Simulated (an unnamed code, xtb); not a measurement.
Stretching the O1–O2 bond in O2 (multiplicity 3 held). Energies count from the point at 1.204 Å.


Restricted levels (R-, RO-) in cc, def2 and unpolarised 6-31G sets keep to the state of the molecule at rest. Unrestricted levels (U-) break spin symmetry where that is lower. Active spaces are followed from rest. Levels need not reach the same state.

Frozen-core correlation.

Codes used: unnamed code; xtb for the GFN methods. Values without a source in brackets are computed. The GFN methods have no spin term and hold the electronic entropy of 300 K.

Energies in kJ/mol.

```csv
R (Å),GFN2-xTB,RO-PBE/cc-pVTZ,U-PBE/cc-pVTZ,RO-r2SCAN/cc-pVTZ,RO-B3LYP/cc-pVTZ,"FIC-MRCISD+Q on CASSCF(12,8)/cc-pVTZ"
0.963,417,439,440,418,412,429
1.084,80,88,88,77,75,82
1.204,0,0,0,0,0,0
1.325,39,28,28,39,42,32
1.445,132,105,105,126,131,108
1.626,303,248,248,282,292,240
1.806,471,385,386,432,446,352
2.107,694,568,560,630,653,455
2.408,835,691,620,763,796,467
2.770,920,781,650,860,905,469
3.251,957,842,663,925,986,469
3.854,961,873,669,958,1035,469
4.817,961,887,671,971,1064,470
```

Doubts at one or more of the structures used: a restricted determinant that unrestricted orbitals would lower (RO-PBE/cc-pVTZ, RO-r2SCAN/cc-pVTZ, RO-B3LYP/cc-pVTZ); a spin-contaminated determinant (U-PBE/cc-pVTZ).
